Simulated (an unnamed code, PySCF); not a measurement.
System: C2H4N, charge 0, multiplicity 2. It need not be the lowest isomer of its formula. 
Structure (B3LYP-D3(BJ)/def2-TZVP (unnamed code) minimum search):
```xyz
7

C      1.0609    -0.4281     0.1001
N      0.0598     0.4012     0.3023
C     -1.0973     0.1834    -0.2844
H      2.0074    -0.2363     0.5895
H      0.9717    -1.3062    -0.5459
H     -1.2666    -0.6720    -0.9447
H     -1.9123     0.8742    -0.1089
```
Charge 0, spin multiplicity 2.
Markedly spin-contaminated UHF reference, which strains HF, MP2 and, less, CCSD(T): [CH2]N=C.

Property: enthalpy of formation at 298 K (from the atomisation energy, B3LYP-D3(BJ)/def2-TZVP harmonic zero-point and thermal terms from PySCF, and the atoms' enthalpies of formation in the G2/97 table; no spin-orbit terms, and no core term in the frozen-core levels), in kcal/mol. Correlated levels leave the core frozen unless marked. Open shells are spin-unrestricted. Spin-orbit coupling is left out. Non-relativistic. The coupled-cluster limit lacks core correlation, which all-electron functionals hold. CBS(X,Y): correlation extrapolated as X^-3; Hartree-Fock from the larger set. [CCSD(T)-MP2]/basis is that difference in the basis named.

| level | program | enthalpy of formation at 298 K (kcal/mol) |
|---|---|---|
| HF/cc-pVQZ | unnamed code | 235.2 |
| B3LYP-D4/def2-TZVPD | unnamed code + dftd4 | 48.1 |
| PBE0-D4/def2-TZVP | unnamed code + dftd4 | 47.7 |
| TPSSh-D3(BJ)/def2-TZVPD | PySCF + dftd3 | 47.4 |
| wB97X-V/def2-TZVPD | unnamed code | 53.7 |
| RI-MP2/aug-cc-pVTZ | unnamed code | 72.1 |
| SCS-MP2/cc-pVDZ | unnamed code | 113.2 |

Question: Predict the RI-MP2/CBS(cc-pVTZ,cc-pVQZ)+[CCSD(T)-MP2]/cc-pVTZ result (unnamed code).

Answer: 58.2 kcal/mol
